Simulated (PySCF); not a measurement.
Gas-phase reaction: C4H8 (cis-2-butene) + 4 C3H4 (cyclic) = 4 C4H6 (cyclic)

Computed with PySCF and rigid-rotor harmonic-oscillator thermochemistry at 1 bar. Table values come from the NASA 1993 polynomials. † marks an energy on the PBE0/def2-TZVP geometry and frequencies. All species are closed-shell singlets. B3LYP is the form with VWN-RPA correlation. The table's entry may be an old estimate for C4H8 (cis-2-butene), C3H4 (cyclic), C4H6 (cyclic) (not checked at source).

B3LYP/def2-TZVP† gives ΔH°(298 K) = -439.4 kJ.

**Question.** What does PBE0/def2-QZVP† give, and where does the table lie?

**Answer.** PBE0/def2-QZVP†: -488.2 kJ. Table: -474.2 kJ.
